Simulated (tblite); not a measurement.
Species: C₃H₈FS (charge +1).
Atom-mapped SMILES: `[CH3:1][S+:2]([CH3:3])[CH2:4][F:5]` (hydrogens: H6, H7, H8 on C1; H9, H10, H11 on C3; H12, H13 on C4)

Computed with GFN2-xTB (tblite), gas phase: nudged elastic band of 9 images (0 to 8), spring 0.2 eV/Å², climbing image at the end, force threshold 0.05 eV/Å. No saddle search or frequency run followed, so the top image need not be a first-order saddle, and its height can exceed the method's true barrier by a kcal/mol or more.

The band describes a rotation about C4–S2 (sp3 C–F carbon, sulfonium sulfur), followed by the dihedral F5–C4–S2–C3, from the optimised start (51°) to a second optimised geometry at 165°.

Task: Give the energy profile along the converged band.

Result: 
```
image  dihedral (°)  E (kJ/mol)  C4–S2 (Å)  F5···C3 (Å)  largest true force (eV/Å)
    0            51        0.00      1.854         2.92                       0.01
    1            66        1.83      1.858         3.09                       0.05
    2            80        5.60      1.865         3.28                       0.06
    3            94        9.33      1.871         3.45                       0.06
    4           109       11.86      1.875         3.60                       0.04
    5           123       12.80      1.874         3.73                       0.03
    6           137       12.45      1.870         3.83                       0.03
    7           151       11.63      1.864         3.90                       0.03
    8           165       10.79      1.860         3.96                       0.01
```

Barriers of this band. The top is image 5 at 123°: 12.80 kJ/mol forward and 2.01 kJ/mol back; the end lies 10.79 kJ/mol above the start. The central bond is 0.020 Å longer at the top than at the start.

Task: What rate follows at 350 K for crossing this barrier forward?

Result: Taking the electronic barrier for the free energy of activation (no zero-point or entropy terms, transmission 1), rate = (kT/h)·exp(−ΔE/kT) ≈ 9 × 10^10 s⁻¹, whose inverse is 1 × 10^-11 s. An error of 1 kcal/mol in the barrier changes this by a factor of 4, and the method and the loose band can each miss by that much or more.

Task: How would the two end points share their population at 350 K, from these energies alone?

Result: exp(−ΔE/kT) with ΔE = 0.112 eV gives 0.024 for the higher one (end) against 1 for the lower, without vibrational, rotational or degeneracy terms.

What follows is the cost of the whole band run. Hardware: Arm Neoverse V2, one thread (shared host). Cost: 1.3 s wall, 0.18 GiB resident at most.
